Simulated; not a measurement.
Task: a rigid torsion scan of C5H6, SMILES C=C=C=CC, with the program, Python API. Give the script and its output. Use (for the species named): Hartree-Fock, 6-31G* basis, multiplicity 1.

| atom | x (Å) | y (Å) | z (Å) |
| --- | --- | --- | --- |
| C | 2.6554 | -0.1950 | 0.7726 |
| C | 1.4587 | -0.2528 | 0.2742 |
| C | 0.3516 | -0.3061 | -0.1866 |
| C | -0.8479 | -0.3648 | -0.6869 |
| C | -2.0001 | 0.4737 | -0.2450 |
| H | 2.9331 | -0.8189 | 1.6138 |
| H | 3.3946 | 0.4785 | 0.3552 |
| H | -1.0368 | -1.0741 | -1.4874 |
| H | -2.8128 | -0.1662 | 0.1120 |
| H | -2.3740 | 1.0674 | -1.0846 |
| H | -1.7217 | 1.1582 | 0.5627 |

`run_torsion.py`:
```python
"""Rigid torsion scan of C5H6."""

import warnings

import dft
from ase import Atoms


def main() -> None:
    warnings.simplefilter("ignore", dft.DeckWarning)

    atoms = Atoms(["C", "C", "C", "C", "C", "H", "H", "H", "H", "H", "H"], positions=[
        (2.6554, -0.195, 0.7726),
        (1.4587, -0.2528, 0.2742),
        (0.3516, -0.3061, -0.1866),
        (-0.8479, -0.3648, -0.6869),
        (-2.0001, 0.4737, -0.245),
        (2.9331, -0.8189, 1.6138),
        (3.3946, 0.4785, 0.3552),
        (-1.0368, -1.0741, -1.4874),
        (-2.8128, -0.1662, 0.112),
        (-2.374, 1.0674, -1.0846),
        (-1.7217, 1.1582, 0.5627),
    ])

    # relax first, so that the scan starts from a minimum
    first = (
        dft.Crystal.molecule_from_ase(atoms).calculation()
        .basis(gaussian="6-31G*")
        .functional("hf")
        .relax(force_tolerance=0.02, max_steps=80)
    )
    atoms.positions = first.run(threads=1, pin="off").report["positions_ang"]

    start = atoms.get_dihedral(2, 3, 4, 8)
    energies = {}
    for turn in range(0, 121, 15):
        turned = atoms.copy()
        turned.set_dihedral(2, 3, 4, 8, start + turn, indices=[4, 8, 9, 10])
        setup = (
            dft.Crystal.molecule_from_ase(turned).calculation()
            .basis(gaussian="6-31G*")
            .functional("hf")
        )
        energies[round((start + turn) % 360)] = setup.run(threads=1, pin="off").report["free_energy_ev"]
    floor = min(energies.values())
    print("dihedral C2-C3-C4-H8 (deg)   E - E(min) (eV)")
    for angle, e in sorted(energies.items()):
        print(f"{angle:8d} {(e - floor):14.3f}  " + "#" * int(30 * (e - floor) / max(max(energies.values()) - floor, 1e-9)))


if __name__ == "__main__":
    main()
```

```console
$ python run_torsion.py
dihedral C2-C3-C4-H8 (deg)   E - E(min) (eV)
       0          0.004  #
     240          0.000
     255          0.011  ####
     270          0.037  ###############
     285          0.062  #########################
     300          0.073  ##############################
     315          0.062  #########################
     330          0.037  ###############
     345          0.013  #####
```

The scan is rigid and the energies are electronic, in a modest basis. With rigid groups the curve can differ much from the relaxed path, the start wasn't checked as a minimum of this torsion, and equivalent turns needn't return to the same energy. Run time: 31 s on 1 thread of Arm Neoverse V1, on a shared host, peak memory 0.23 GiB.
